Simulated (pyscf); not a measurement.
This saddle point was located with ωB97X-D3(BJ)/def2-SVP in PySCF.

```xyz
8

O      1.1322     0.0172    -1.0201
Cr     0.0516     0.2989     0.0344
O      0.5652     1.2115     1.1589
O     -1.4773     0.5806    -0.5160
N     -0.7485    -1.3297     0.7435
H     -1.6108    -0.4616     0.0542
H     -0.3965    -2.1851     0.3167
H     -0.7231    -1.3957     1.7597
```

Surface: singlet, charge 0. Lowest wavenumbers (cm⁻¹): 1827i, 38, 247, 280, 353.

Name the species on either side of this saddle.

O=Cr(=O)=O + NH₃ <-> H₂N–Cr(=O)(=O)–OH, an addition across a multiple bond or ene-type step read from left to right: H–N broken and Cr–N, H–O formed. At ωB97M-D3(BJ)/def2-TZVP it lies -73.8 kJ/mol from the left side and +151.8 kJ/mol from the right (each side as separated species at their lowest minima found). On the reactant side the descent ends in an adduct with a Cr–N contact, 245.0 kJ/mol under the separated species and 165.7 kJ/mol under the saddle at ωB97X-D3(BJ)/def2-TZVP. At ωB97M-D3(BJ) the saddle lies under the separated reactants, which points to a path from their complex (located at ωB97X-D3(BJ) alone). What is counted as formed (Cr–N) is already present as a longer contact in the reactant adduct; forming that adduct is a step of its own. One saddle was located; it need not be the lowest between these sides.
